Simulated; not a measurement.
Input file:

```yaml
crystal:
  periodic: [false, false, false]
  atoms:
    - {symbol: B, position_ang: [-1.333440, 0.000000, 0.000000]}
    - {symbol: H, position_ang: [-1.930174, 1.033571, 0.000000]}
    - {symbol: H, position_ang: [-1.930174, -1.033571, 0.000000]}
    - {symbol: H, position_ang: [-0.093440, 0.000000, 0.000000]}
    - {symbol: B, position_ang: [1.354560, 0.000000, 0.000000]}
    - {symbol: H, position_ang: [1.863633, 0.000000, 1.077008]}
    - {symbol: H, position_ang: [1.863633, 0.000000, -1.077008]}
basis:
  gaussian: {orbitals: cc-pVDZ}
magnetization: {spin_polarized: false, initial_magnetization: 1}
hamiltonian: {xc: {name: B3LYP}}
correlation: {method: mrci, electrons: outside_noble_gas}
```

```sh
$ dft run in.yaml --threads 1 --pin off --events-out ev --progress --plain --max-ram 2393MiB
```

Problem. One thing in this input was set wrong on purpose, beside settings that are merely unusual. What is the gravest fault, and what does the program do?

Solution. A method name that the input doesn't accept. How the run ends: refused.
```
Error: YAML parse error: error: line 15 column 23: unknown variant `mrci`, expected one of mp2, rpa, ccsd, ccsd_t, bccd, bccd_t, ccsdt, ccsdt_q, ccsdt_q_b, ccsdtq, fci, sc_nevpt2, fic_nevpt4_sd, fic_mrcisd_q, fic_mrcisd_q_relaxed
  --> <input>:15:23
   |
13 | magnetization: {spin_polarized: false, initial_magnetization: 1}
14 | hamiltonian: {xc: {name: B3LYP}}
15 | correlation: {method: mrci, electrons: outside_noble_gas}
   |                       ^ unknown variant `mrci`, expected one of mp2, rpa, ccsd, ccsd_t, bccd, bccd_t, ccsdt, ccsdt_q, ccsdt_q_b, ccsdtq, fci, sc_nevpt2, fic_nevpt4_sd, fic_mrcisd_q, fic_mrcisd_q_relaxed
```

Run time: the CCSD(T)/cc-pVDZ run behind this (7 atoms in its input) lasted 0.03 s of wall time on one thread of Intel Xeon 6975P-C. The host was shared with other jobs. The program was a development build.
